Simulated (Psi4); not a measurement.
**OMP2/def2-TZVPP (density fitting for correlation) run of H2S2 (SMILES SS)**

Aim: the vertical ionisation energy of H2S2 at OMP2/def2-TZVPP (density fitting for correlation), from 2 runs. 

Program for the calculation: Psi4 1.11.

### Step 1. The system as given

H2S2 has 4 atoms, charge 0, and is taken as a singlet. As SMILES, `SS`. Geometry: relaxed at PBE0-D4/def2-TZVP.

Bond lengths: S1–S2 2.046 Å, S1–H3 1.347 Å, S2–H4 1.347 Å. Angles: S1–S2–H4 98.6°, S2–S1–H3 98.6°.

### Step 2. The energy at OMP2/def2-TZVPP (density fitting for correlation)

Contents of input.dat:

```
memory 2200 mb

molecule {
  S      0.784480    -0.789210     0.166690
  S      0.060220     1.121560     0.067360
  H     -0.225420    -1.352590     0.856880
  H     -0.619290     1.020250    -1.090950
  symmetry c1
  no_reorient
  no_com
}

set basis def2-TZVPP
set reference rhf
set puream true
set e_convergence 1e-09
set d_convergence 1e-08
set scf_type pk
set num_frozen_docc 10

e_tot, wfn = energy("omp2", return_wfn=True)
```

Launch:

```
psi4 -n 1 input.dat output.dat
```

output.dat:

```text
Psi4 1.11 release

   => Loading Basis Set <=

    Name: DEF2-TZVPP
    Role: ORBITAL
    Keyword: BASIS

         ---------------------------------------------------------
                                   SCF
                              RHF Reference
                        1 Threads,   2098 MiB Core
         ---------------------------------------------------------

  ==> Geometry <==

    Molecular point group: c1
    Full point group: C1

    Geometry (in Angstrom), charge = 0, multiplicity = 1:

       Center              X                  Y                   Z               Mass
    ------------   -----------------  -----------------  -----------------  -----------------
         S            0.784480000000    -0.789210000000     0.166690000000    31.972071174400
         S            0.060220000000     1.121560000000     0.067360000000    31.972071174400
         H           -0.225420000000    -1.352590000000     0.856880000000     1.007825032230
         H           -0.619290000000     1.020250000000    -1.090950000000     1.007825032230

  Running in c1 symmetry.

  Rotational constants: A =      1.03978  B =      0.23499  C =      0.19949 [cm^-1]
  Rotational constants: A =  31171.70385  B =   7044.96674  C =   5980.48630 [MHz]
  Nuclear repulsion =   85.443143382187571

  Charge       = 0
  Multiplicity = 1
  Electrons    = 34
  Nalpha       = 17
  Nbeta        = 17

  ==> Algorithm <==

  SCF Algorithm Type is PK.
  DIIS enabled.
  MOM disabled.
  Fractional occupation disabled.
  Guess Type is SAD.
  Energy threshold   = 1.00e-09
  Density threshold  = 1.00e-08
  Integral threshold = 1.00e-12

  ==> Primary Basis <==

  Basis Set: DEF2-TZVPP
    Blend: DEF2-TZVPP
    Number of shells: 40
    Number of basis functions: 112
    Number of Cartesian functions: 126
    Spherical Harmonics?: true
    Max angular momentum: 3

  ==> Integral Setup <==

  Using in-core PK algorithm.
   Calculation information:
      Number of atoms:                   4
      Number of AO shells:              40
      Number of primitives:             70
      Number of atomic orbitals:       126
      Number of basis functions:       112

      Integral cutoff                 1.00e-12
      Number of threads:                 1

  Performing in-core PK
  Using 40049912 doubles for integral storage.
  We computed 310882 shell quartets total.
  Whereas there are 336610 unique shell quartets.

  ==> DiskJK: Disk-Based J/K Matrices <==

    J tasked:                  Yes
    K tasked:                  Yes
    wK tasked:                  No
    Memory [MiB]:             1573
    Schwarz Cutoff:          1E-12

  Minimum eigenvalue in the overlap matrix is 3.1891206447E-03.
  Reciprocal condition number of the overlap matrix is 6.8893047640E-04.
    Using symmetric orthogonalization.

  ==> Pre-Iterations <==

  SCF Guess: Superposition of Atomic Densities via on-the-fly atomic UHF (no occupation information).

   -------------------------
    Irrep   Nso     Nmo
   -------------------------
     A        112     112
   -------------------------
    Total     112     112
   -------------------------

  ==> Iterations <==

                        Total Energy        Delta E     RMS |[F,P]|

   @RHF iter SAD:  -795.96313306048239   -7.95963e+02   0.00000e+00
   @RHF iter   1:  -796.21154263850792   -2.48410e-01   2.62936e-03 ADIIS/DIIS
   @RHF iter   2:  -796.24601451981471   -3.44719e-02   8.21795e-04 ADIIS/DIIS
   @RHF iter   3:  -796.24944860303583   -3.43408e-03   2.06003e-04 ADIIS/DIIS
   @RHF iter   4:  -796.25019059139072   -7.41988e-04   5.91207e-05 DIIS
   @RHF iter   5:  -796.25024711656044   -5.65252e-05   1.48606e-05 DIIS
   @RHF iter   6:  -796.25025070651577   -3.58996e-06   3.66696e-06 DIIS
   @RHF iter   7:  -796.25025090880945   -2.02294e-07   1.15562e-06 DIIS
   @RHF iter   8:  -796.25025093597651   -2.71671e-08   3.87878e-07 DIIS
   @RHF iter   9:  -796.25025093998931   -4.01280e-09   1.28039e-07 DIIS
   @RHF iter  10:  -796.25025094055241   -5.63091e-10   4.57212e-08 DIIS
   @RHF iter  11:  -796.25025094063301   -8.06040e-11   1.16411e-08 DIIS
   @RHF iter  12:  -796.25025094063585   -2.84217e-12   2.63345e-09 DIIS
  Energy and wave function converged.

  ==> Post-Iterations <==

    Orbital Energies [Eh]
    ---------------------

    Doubly Occupied:

       1A    -91.985088     2A    -91.985085     3A     -8.988142
       4A     -8.987944     5A     -6.669394     6A     -6.669073
       7A     -6.668355     8A     -6.668225     9A     -6.667470
      10A     -6.667470    11A     -1.059249    12A     -0.882861
      13A     -0.599084    14A     -0.550823    15A     -0.480225
      16A     -0.383752    17A     -0.381527

    Virtual:

      18A      0.105363    19A      0.125491    20A      0.148723
      21A      0.288999    22A      0.331700    23A      0.360411
      24A      0.366796    25A      0.389611    26A      0.408263
      27A      0.430874    28A      0.432049    29A      0.437522
      30A      0.468788    31A      0.530550    32A      0.542858
      33A      0.622767    34A      0.646611    35A      0.771825
      36A      0.773002    37A      0.802331    38A      0.860442
      39A      0.897943    40A      1.021622    41A      1.025129
      42A      1.051007    43A      1.094419    44A      1.113232
      45A      1.403855    46A      1.415694    47A      1.664284
      48A      1.671253    49A      1.709249    50A      1.727937
      51A      1.751239    52A      1.764780    53A      1.792041
      54A      1.806207    55A      1.823864    56A      1.823958
      57A      1.845391    58A      1.866390    59A      1.899150
      60A      1.948148    61A      2.022780    62A      2.039425
      63A      2.057324    64A      2.077676    65A      2.080287
      66A      2.123528    67A      2.187658    68A      2.188300
      69A      2.269647    70A      2.277136    71A      2.547052
      72A      2.593297    73A      2.610547    74A      2.658252
      75A      2.673675    76A      2.947987    77A      2.958575
      78A      3.378754    79A      3.556343    80A      3.598479
      81A      3.603001    82A      3.640327    83A      3.929437
      84A      3.937247    85A      3.963876    86A      4.045468
      87A      4.261288    88A      4.271039    89A      4.290994
      90A      4.306872    91A      4.331416    92A      4.336498
      93A      4.884854    94A      4.896576    95A      7.248166
      96A      7.250038    97A      7.267448    98A      7.288437
      99A      7.297417   100A      7.300879   101A      7.333062
     102A      7.338448   103A      7.736492   104A      7.742992
     105A      9.522739   106A      9.523925   107A      9.685308
     108A      9.872321   109A      9.936955   110A     10.042689
     111A     20.347902   112A     20.435312

    Final Occupation by Irrep:
              A
    DOCC [    17 ]
    NA   [    17 ]
    NB   [    17 ]

  @RHF Final Energy:  -796.25025094063585

   => Energetics <=

    Nuclear Repulsion Energy =             85.4431433821875714
    One-Electron Energy =               -1270.7992529319039932
    Two-Electron Energy =                 389.1058586090805989
    Total Energy =                       -796.2502509406358513

Computation Completed

Properties will be evaluated at   0.000000,   0.000000,   0.000000 [a0]

Properties computed using the SCF density matrix

 Multipole Moments:

 ------------------------------------------------------------------------------------
     Multipole            Electronic (a.u.)      Nuclear  (a.u.)        Total (a.u.)
 ------------------------------------------------------------------------------------

 L = 1.  Multiply by 2.5417464519 to convert [e a0] to [Debye]
 Dipole X            :        -24.4027199           23.9437560           -0.4589639
 Dipole Y            :         -9.6013539            9.4207761           -0.1805778
 Dipole Z            :         -6.7614909            6.6343182           -0.1271727
 Magnitude           :                                                    0.5093418

 ------------------------------------------------------------------------------------

	total time  =          4 seconds =       0.07 minutes
  Constructing Basis Sets for DFOCC...

   => Loading Basis Set <=

    Name: (DEF2-TZVPP AUX)
    Role: JKFIT
    Keyword: DF_BASIS_SCF

   => Loading Basis Set <=

    Name: (DEF2-TZVPP AUX)
    Role: RIFIT
    Keyword: DF_BASIS_CC

  Module DFOCC Options:
  ----------------------------------------------------------------------------
  ACTIVE                        => (empty)
  BASIS_RELATIVISTIC            => (empty)
  BENCH                         => (empty)
  CC_DIIS_MAX_VECS              => (empty)
  CC_DIIS_MIN_VECS              => (empty)
  CC_LAMBDA                     => (empty)
  CC_MAXITER                    => (empty)
  CC_TYPE                       => (empty)
  CHOLESKY                      => FALSE           !
  CHOLESKY_TOLERANCE            => (empty)
  CI_TYPE                       => (empty)
  COMPUT_S2                     => (empty)
  CUBEPROP_BASIS_FUNCTIONS      => (empty)
  CUBEPROP_FILEPATH             => (empty)
  CUBEPROP_ISOCONTOUR_THRESHOLD => (empty)
  CUBEPROP_ORBITALS             => (empty)
  CUBEPROP_TASKS                => (empty)
  CUBIC_BASIS_TOLERANCE         => (empty)
  CUBIC_BLOCK_MAX_POINTS        => (empty)
  CUBIC_GRID_OVERAGE            => (empty)
  CUBIC_GRID_SPACING            => (empty)
  CUTOFF                        => (empty)
  DDX                           => (empty)
  DEBUG                         => (empty)
  DERTYPE                       => (empty)
  DF_BASIS_CC                   => (empty)
  DIE_IF_NOT_CONVERGED          => (empty)
  DKH_ORDER                     => (empty)
  DOCC                          => (empty)
  DO_DIIS                       => (empty)
  DO_LEVEL_SHIFT                => (empty)
  DO_SCS                        => FALSE           !
  DO_SOS                        => FALSE           !
  E3_SCALE                      => (empty)
  EKT_IP                        => (empty)
  EXTERNAL_POTENTIAL_SYMMETRY   => (empty)
  E_CONVERGENCE                 => 1e-09           !
  FREEZE_CORE                   => (empty)
  FREEZE_CORE_POLICY            => (empty)
  FROZEN_DOCC                   => (empty)
  FROZEN_UOCC                   => (empty)
  HESS_TYPE                     => (empty)
  INTEGRAL_CUTOFF               => (empty)
  INTEGRAL_PACKAGE              => (empty)
  LEVEL_SHIFT                   => (empty)
  LINEQ_SOLVER                  => (empty)
  LITERAL_CFOUR                 => (empty)
  LS_THC_BASIS_TOLERANCE        => (empty)
  LS_THC_DF                     => (empty)
  LS_THC_PRUNING_SCHEME         => (empty)
  LS_THC_RADIAL_POINTS          => (empty)
  LS_THC_SPHERICAL_POINTS       => (empty)
  LS_THC_S_EPSILON              => (empty)
  LS_THC_WEIGHTS_TOLERANCE      => (empty)
  MAT_NUM_COLUMN_PRINT          => (empty)
  MAX_MOGRAD_CONVERGENCE        => (empty)
  MAX_RADIAL_MOMENT             => (empty)
  MBIS_D_CONVERGENCE            => (empty)
  MBIS_MAXITER                  => (empty)
  MBIS_PRUNING_SCHEME           => (empty)
  MBIS_RADIAL_POINTS            => (empty)
  MBIS_SPHERICAL_POINTS         => (empty)
  MOLDEN_WITH_VIRTUAL           => (empty)
  MOLDEN_WRITE                  => (empty)
  MO_DIIS_NUM_VECS              => (empty)
  MO_MAXITER                    => (empty)
  MO_STEP_MAX                   => (empty)
  MP2_AMP_TYPE                  => (empty)
  MP2_OS_SCALE                  => (empty)
  MP2_SOS_SCALE                 => (empty)
  MP2_SOS_SCALE2                => (empty)
  MP2_SS_SCALE                  => (empty)
  MP2_TYPE                      => (empty)
  MP_TYPE                       => (empty)
  NAT_ORBS                      => FALSE           !
  NUM_FROZEN_DOCC               => 10              !
  NUM_FROZEN_UOCC               => (empty)
  NUM_GPUS                      => (empty)
  OCC_ORBS_PRINT                => (empty)
  OEPROP                        => (empty)
  OO_SCALE                      => (empty)
  OPT_METHOD                    => (empty)
  ORBITAL_OPTIMIZER_PACKAGE     => (empty)
  ORB_OPT                       => TRUE            !
  ORB_RESP_SOLVER               => (empty)
  ORTH_TYPE                     => (empty)
  PARENT_SYMMETRY               => (empty)
  PCG_BETA_TYPE                 => (empty)
  PCG_CONVERGENCE               => (empty)
  PCG_MAXITER                   => (empty)
  PCM                           => (empty)
  PE                            => (empty)
  PPL_TYPE                      => (empty)
  PRINT                         => (empty)
  PRINT_NOONS                   => (empty)
  PROPERTIES                    => (empty)
  PROPERTIES_ORIGIN             => (empty)
  PUREAM                        => TRUE            !
  QCHF                          => (empty)
  QC_MODULE                     => (empty)
  RAS1                          => (empty)
  RAS2                          => (empty)
  RAS3                          => (empty)
  RAS4                          => (empty)
  READ_SCF_3INDEX               => (empty)
  REGULARIZATION                => (empty)
  REG_PARAM                     => (empty)
  RELATIVISTIC                  => (empty)
  REMP_A                        => (empty)
  RESTRICTED_DOCC               => (empty)
  RESTRICTED_UOCC               => (empty)
  RMS_MOGRAD_CONVERGENCE        => (empty)
  R_CONVERGENCE                 => (empty)
  SCF_TYPE                      => PK              !
  SCREENING                     => (empty)
  SCS_TYPE                      => (empty)
  SOCC                          => (empty)
  SOS_TYPE                      => (empty)
  TRIPLES_IABC_TYPE             => (empty)
  WFN                           => (empty)
  WFN_TYPE                      => DF-OMP2         !
  WRITER_FILE_LABEL             => (empty)
  ZORA_BASIS_TOLERANCE          => (empty)
  ZORA_NR_DEBUG                 => (empty)
  ZORA_PRUNING_SCHEME           => (empty)
  ZORA_RADIAL_POINTS            => (empty)
  ZORA_SPHERICAL_POINTS         => (empty)

	Warning: cc_lambda option is changed to TRUE
	For this residual convergence, default PCG convergence is:     1.00e-07
	For this energy convergence, default RMS orbital gradient is:     3.16e-07
	For this energy convergence, default MAX orbital gradient is:     2.00e-06

 ==============================================================================
 ==============================================================================
 ==============================================================================

                      DF-OMP2 (DF-OO-MP2)

 ==============================================================================
 ==============================================================================
 ==============================================================================

	MO Hessian type is changed to 'HF'
	MO spaces...

	 FC   OCC   VIR   FV
	----------------------
	 10    7    95    0
	Number of basis functions in the DF-HF basis: 292
	Number of basis functions in the DF-CC basis: 306

	Minimum required memory for amplitudes:     10.12 MB

	Computing DF-MP2 energy using SCF MOs (Canonical DF-MP2)...
	=======================================================================
	Nuclear Repulsion Energy (a.u.)    :    85.44314338218757
	DF-HF Energy (a.u.)                :  -796.25025094063585
	REF Energy (a.u.)                  :  -796.25025094063585
	DF-MP2 Correlation Energy (a.u.)   :    -0.35729000551106
	DF-MP2 Total Energy (a.u.)         :  -796.60754094614686
	=======================================================================

	Number of independent-pairs: 1685

 ==============================================================================
 ================ Performing DF-OMP2 iterations... ============================
 ==============================================================================
	            Minimizing DF-MP2-L Functional
	            ------------------------------
 Iter       E_total           DE           RMS MO Grad      MAX MO Grad      RMS T2
 ----    ---------------    ----------     -----------      -----------     ----------
	successfully fired up coupled DIIS...
   1     -796.6111526311     -3.59e-03       3.50e-04         5.42e-03        1.85e-05
   2     -796.6113780016     -2.25e-04       2.28e-04         3.75e-03        2.48e-06
   3     -796.6115053539     -1.27e-04       1.56e-04         2.59e-03        5.53e-07
   4     -796.6116107116     -1.05e-04       6.32e-05         1.71e-03        5.15e-07
   5     -796.6116244385     -1.37e-05       4.41e-05         1.31e-03        1.24e-07
   6     -796.6116350172     -1.06e-05       2.03e-05         6.57e-04        1.01e-07
   7     -796.6116370303     -2.01e-06       1.23e-05         3.62e-04        3.25e-08
   8     -796.6116378034     -7.73e-07       6.11e-06         1.80e-04        3.08e-08
   9     -796.6116379874     -1.84e-07       3.47e-06         8.56e-05        7.32e-09
  10     -796.6116380445     -5.71e-08       1.79e-06         5.03e-05        1.13e-08
  11     -796.6116380574     -1.29e-08       1.18e-06         2.69e-05        3.55e-09
  12     -796.6116380644     -6.98e-09       5.93e-07         1.46e-05        2.42e-09
  13     -796.6116380660     -1.57e-09       3.72e-07         1.03e-05        1.04e-09
  14     -796.6116380666     -6.42e-10       2.38e-07         7.52e-06        9.92e-10
  15     -796.6116380669     -3.08e-10       1.54e-07         5.00e-06        6.05e-10
  16     -796.6116380671     -1.52e-10       8.54e-08         2.66e-06        6.20e-10
  17     -796.6116380671     -3.26e-11       6.29e-08         1.61e-06        1.34e-10
  18     -796.6116380671     -2.42e-11       3.75e-08         1.14e-06        2.32e-10
  19     -796.6116380671     -8.98e-12       2.06e-08         7.16e-07        1.34e-10
  20     -796.6116380671     -2.39e-12       1.27e-08         4.34e-07        3.11e-11

 ==============================================================================
 ======================== DF-OMP2 ITERATIONS ARE CONVERGED ====================
 ==============================================================================

	Computing MP2 energy using optimized MOs...
	=======================================================================
	Nuclear Repulsion Energy (a.u.)    :    85.44314338218757
	DF-HF Energy (a.u.)                :  -796.25025094063585
	REF Energy (a.u.)                  :  -796.24662102943228
	DF-MP2 Correlation Energy (a.u.)   :    -0.36138712649347
	DF-MP2 Total Energy (a.u.)         :  -796.61163806712932
	=======================================================================

	=======================================================================
	================ DF-OMP2 FINAL RESULTS ================================
	=======================================================================
	Nuclear Repulsion Energy (a.u.)    :    85.44314338218757
	DF-HF Energy (a.u.)                :  -796.25025094063585
	REF Energy (a.u.)                  :  -796.24662102943228
	DF-OMP2 Correlation Energy (a.u.)  :    -0.36138712649029
	Edfomp2 - Eref (a.u.)              :    -0.36501703769386
	DF-OMP2 Total Energy (a.u.)        :  -796.61163806712614
	=======================================================================

	total time  =         19 seconds =       0.32 minutes

    Psi4 run time: 0:00:22.59
```

Run time: 24 s. Hardware: 1 thread of Intel Xeon Platinum 8259CL at 2.50GHz (Skylake/Cascade Lake), shared host; peak memory 0.5 GiB.

[end of part 1 of 2]
